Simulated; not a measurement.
The input, for the program:

```yaml
crystal:
  periodic: [false, false, false]
  atoms:
    - {symbol: B, position_ang: [0.000000, 0.000000, 0.304852]}
    - {symbol: B, position_ang: [0.000000, 0.000000, -1.787148]}
    - {symbol: H, position_ang: [0.000000, 0.000000, 1.482296]}
basis:
  gaussian: {orbitals: cc-pVDZ}
magnetization: {spin_polarized: false, initial_magnetization: 1}
correlation: {method: ccsdt_q, electrons: outside_noble_gas}
```

```sh
$ dft run in.yaml --threads 1 --pin off --events-out ev --progress --plain --max-ram 4096MiB --backend cpu
```

Log:

```
578 factors; integrals over basis functions are off by at most 1.1e-7 eV
mean field evaluation 1: about -1351.6881 eV, gradient 8.9e0 eV
mean field evaluation 2: about -1351.6882 eV, gradient 8.9e0 eV
mean field evaluation 4: about -1352.4106 eV, gradient 1.4e0 eV
mean field evaluation 8: about -1352.4760 eV, gradient 2.1e-1 eV
mean field evaluation 16: about -1352.4345 eV, gradient 8.5e-1 eV
mean field evaluation 32: about -1347.3663 eV, gradient 7.8e-7 eV
mean field evaluation 64: about -1352.4451 eV, gradient 1.3e0 eV
mean field evaluation 96: about -1352.4692 eV, gradient 4.9e-1 eV
mean field evaluation 128: about -1352.4129 eV, gradient 1.3e0 eV
mean field evaluation 160: about -1350.3532 eV, gradient 1.1e-4 eV
...
cycle  12  -4.54104551 eV  change   -1.5e-4 eV  update   1.3e-4
cycle  13  -4.54119837 eV  change   -1.5e-4 eV  update   7.7e-5
cycle  14  -4.54127376 eV  change   -7.5e-5 eV  update   3.2e-5
cycle  15  -4.54125610 eV  change    1.8e-5 eV  update   1.7e-5
cycle  16  -4.54123519 eV  change    2.1e-5 eV  update   9.1e-6
cycle  17  -4.54122968 eV  change    5.5e-6 eV  update   5.2e-6
cycle  18  -4.54123061 eV  change   -9.3e-7 eV  update   2.8e-6
cycle  19  -4.54123494 eV  change   -4.3e-6 eV  update   1.5e-6
cycle  20  -4.54123698 eV  change   -2.0e-6 eV  update   8.2e-7
cycle  21  -4.54123678 eV  change    2.0e-7 eV  update   4.7e-7
perturbative correction -0.00928690 eV, -0.0003412874 hartree
Total energy: -1357.02746810 eV, -49.8698396264 hartree
```

For the same geometry and basis full CI lies 2.8 meV lower.

Ran on 1 thread of AMD EPYC 7R13, shared host: 5.5 s wall, 0.17 GiB peak host memory.
